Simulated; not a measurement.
Reaction: C2H6O (SMILES COC) → CH3 (SMILES [CH3], doublet) + CH3O (SMILES C[O], doublet) (the C-O bond breaks)
Each species at its own B3LYP-D3(BJ)/def2-TZVP minimum.

Quantity: bond dissociation energy (enthalpy at 298 K, B3LYP-D3(BJ) rigid-rotor harmonic-oscillator terms), in kJ/mol. Radicals and triplets start from unrestricted determinants; spin-orbit coupling is neglected. CBS(X,Y): correlation extrapolated as X^-3, Hartree-Fock from the larger set. A bracket is a step between two methods taken in the basis named. Functionals run without relativity, which enters their misses. Double hybrids freeze cores in their MP2 part. '+ core + X2C': CCSD(T) terms for core correlation (cc-pwCVTZ) and scalar relativity (cc-pVTZ-DK).

CCSD(T)/CBS(cc-pVTZ,cc-pVQZ) + [CCSDT(Q) - CCSD(T)]/cc-pVDZ + core + X2C gives 351.1 kJ/mol.

Problem. What does PBE/def2-TZVPD give here, and how do the other levels compare?

Solution. PBE gives 334.6 kJ/mol, 16.5 kJ/mol below it. Differences of the others: B3LYP/def2-TZVPD -35.9; PBE0/def2-TZVPD -23.6; B2PLYP/def2-TZVPD -18.5; CCSD(T)/CBS(cc-pVTZ,cc-pVQZ) + core + X2C 0.0 kJ/mol. Nearer than PBE: CCSD(T)/CBS(cc-pVTZ,cc-pVQZ) + core + X2C.
